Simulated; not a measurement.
A run for the program: U-CCSD(T)/def2-TZVPP on Na2, 2S+1 = 3, a spin state set in the input, which need not be the lowest, a point of a bond scan (R = 4.793 Å).

Input:
```yaml
crystal:
  periodic: [false, false, false]
  atoms:
    - {symbol: Na, position_ang: [0.00000000, 0.00000000, 0.00000000]}
    - {symbol: Na, position_ang: [0.00000000, 0.00000000, 4.79345400]}
basis:
  gaussian:
    orbitals: def2-TZVPP
magnetization: {spin_polarized: true, initial_magnetization: 2}
correlation: {method: ccsd_t, electrons: valence}
output: {orbitals: {seedname: ./end}}
```

It printed:

```
Functional definition: HF
[...]
integrals: 0.05 GiB planned
574 factors; integrals over basis functions are off by at most 5.4e-4 eV
mean field: 0.13 GiB planned
mean field evaluation 1: about -8808.3401 eV, gradient 9.0e-1 eV
mean field evaluation 2: about -8808.3435 eV, gradient 9.1e-1 eV
mean field evaluation 4: about -8808.3924 eV, gradient 7.6e-2 eV
mean field evaluation 8: about -8808.3931 eV, gradient 5.9e-7 eV
mean field evaluation 16: about -8808.2794 eV, gradient 1.2e0 eV
mean field evaluation 32: about -8805.5056 eV, gradient 1.8e0 eV
mean field evaluation 64: about -8805.8851 eV, gradient 5.0e-2 eV
mean field evaluation 96: about -8805.5742 eV, gradient 5.1e-3 eV
mean field -8808.39312593 eV, -323.7024768347 hartree, gradient 1.0e-5 eV, S^2 2.000113; 8 other end points of the search recorded, 0 dependent functions left out
determinant -8808.39312593 eV, -323.7024768347 hartree, with singles and doubles -8817.59772241 eV, -324.0407395161 hartree
determinant -8806.80596562 eV, -323.6441497692 hartree, with singles and doubles -8816.03164908 eV, -323.9831873828 hartree
determinant -8806.70542206 eV, -323.6404548615 hartree, with singles and doubles -8815.95103069 eV, -323.9802247115 hartree
determinant -8805.88526983 eV, -323.6103148227 hartree, with singles and doubles -8815.23332889 eV, -323.9538496568 hartree
determinant -8805.74705020 eV, -323.6052353451 hartree, with singles and doubles -8814.93855545 eV, -323.9430169330 hartree
2 core orbitals not correlated
reference -8808.39312593 eV, -323.7024768347 hartree; 10, 8 occupied and 52, 54 virtual orbitals, 574 factors
second order -8.93808872 eV of doubles, -0.00000000 eV of singles
coupled cluster: 0.22 GiB planned
cycle   1  -9.22285497 eV  change   -3.5e-1 eV  update   1.7e-2
cycle   2  -9.24231758 eV  change   -1.9e-2 eV  update   6.3e-3
cycle   3  -9.24302343 eV  change   -7.1e-4 eV  update   2.6e-3
cycle   4  -9.24276925 eV  change    2.5e-4 eV  update   7.3e-4
cycle   5  -9.24264222 eV  change    1.3e-4 eV  update   2.0e-4
cycle   6  -9.24266048 eV  change   -1.8e-5 eV  update   7.8e-5
cycle   7  -9.24266507 eV  change   -4.6e-6 eV  update   2.4e-5
cycle   8  -9.24265716 eV  change    7.9e-6 eV  update   6.4e-6
perturbative correction -0.11827583 eV, -0.0043465567 hartree
Total energy: -8817.75405892 eV, -324.0464847770 hartree
```

Self-consistency was reached.

Cost: roughly 11 core-seconds.
